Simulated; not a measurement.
A calculation on Al2CdS4 (I-4, No. 82) returned lattice constant a 5.731 Å, lattice parameter c 10.390 Å, cohesive energy 3.50 eV/atom.

Q: Which level of theory produced these numbers?
A. HSE06
B. PBEsol-D3(BJ)
C. PBEsol
D. RPBE

A: D, RPBE

The others give: HSE06 5.606 Å, 10.193 Å, 3.85 eV/atom; PBEsol-D3(BJ) 5.433 Å, 10.033 Å, 4.41 eV/atom; PBEsol 5.521 Å, 10.153 Å, 4.16 eV/atom.

Unless a cell is named, each level is at its own relaxed cell (HSE06 22.88, PBEsol 22.11, PBEsol-D3(BJ) 21.16, RPBE 24.37 Å³/atom).

The program's density-functional and Hartree–Fock values are scalar-relativistic unless marked +SOC, with PAW data made under PBE.
